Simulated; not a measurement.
Input:

Input:
```yaml
crystal:
  periodic: [false, false, false]
  atoms:
    - {symbol: C, position_ang: [-0.00108478, 0.01125913, 0.11444147]}
    - {symbol: C, position_ang: [-0.01259876, 0.13076463, 1.32913478]}
    - {symbol: C, position_ang: [0.01178222, -0.12228971, -1.24299295]}
    - {symbol: H, position_ang: [-0.02261568, 0.23473201, 2.38589352]}
    - {symbol: H, position_ang: [0.94544728, -0.15717806, -1.78780376]}
    - {symbol: H, position_ang: [-0.91142373, -0.19595820, -1.80158956]}
basis:
  gaussian:
    orbitals: def2-TZVPD
hamiltonian:
  xc: {name: wB97M-V}
magnetization: {spin_polarized: true, initial_magnetization: 1}
output: {forces: true}
```

**Question.** What final total energy does it print?

**Answer.** -115.98760 Eh (wB97M-V/def2-TZVPD). The basis has 138 functions.

It need not be the lowest isomer of its formula.
